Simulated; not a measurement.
Highest harmonic wavenumber: HF/STO-3G against CCSD(T) for 6 alkali and alkaline-earth species (cm⁻¹; each level at its own relaxed geometries; where no basis is named, def2-TZVP; correlated levels with the program's default frozen cores; DFT functionals carry a dispersion term only where D3 is named; B3LYP without a tag has the VWN-RPA local term).

```csv
species,quantity,HF/STO-3G
"LiF, singlet",highest mode,1304
"NaCl, singlet",highest mode,531
"[MgCl]+, singlet",highest mode,689
"[CaCl]+, singlet",highest mode,422
"NaF, singlet",highest mode,916
"KCl, singlet",highest mode,358
```

Problem. Predict the sign and size of the difference between HF/STO-3G and CCSD(T) for these rows.

Solution. Over these rows HF/STO-3G lies above CCSD(T) in 5 and below it in 1. Mean signed difference +186.6 cm⁻¹ (median +153.0), mean absolute 192.9 cm⁻¹. Range: -19 ([CaCl]+, singlet) to +381 (LiF, singlet); nearest: [CaCl]+, singlet.

| species | quantity | HF/STO-3G | B3LYP/6-31G* | PBE | r2SCAN | CCSD(T) | HF/STO-3G − CCSD(T) |
|---|---|---|---|---|---|---|---|
| LiF, singlet | highest mode | 1304 | 1015 | 902 | 910 | 923 | +381 |
| NaCl, singlet | highest mode | 531 | 358 | 356 | 364 | 363 | +168 |
| [MgCl]+, singlet | highest mode | 689 | 533 | 530 | 556 | 551 | +138 |
| [CaCl]+, singlet | highest mode | 422 | 438 | 446 | 453 | 441 | -19 |
| NaF, singlet | highest mode | 916 | 568 | 520 | 539 | 545 | +370 |
| KCl, singlet | highest mode | 358 | 277 | 271 | 275 | 276 | +82 |

Modes are matched by rank, not by symmetry. CCSD(T) is a level with limits of its own, so these are differences from it and not errors. Atoms up to krypton are treated without relativity. How the rows were picked: each rests on the lowest structure that CCSD(T) found for a species, here main-group singlets alone with hydrogen on one element at most, and only if it has the bonds drawn (isomer and cluster sets apart). 8 such values of this class stand on points that pass the checks (modes over 15 cm⁻¹, clear bonding, no singlet with degenerate open orbitals and, where defined, T1 under 0.022 for singlets or 0.03 for open shells and <S²> within 0.1 of the pure value); d metals and atoms beyond krypton are not taken. For 6 of them HF/STO-3G reaches like points (same bonds, angles within 12°, torsions within 30°, angle sums at three-coordinate atoms within 8°) that pass too; the other 2 are left out, so the spread may be understated. All of them are shown. Differences are taken before rounding.
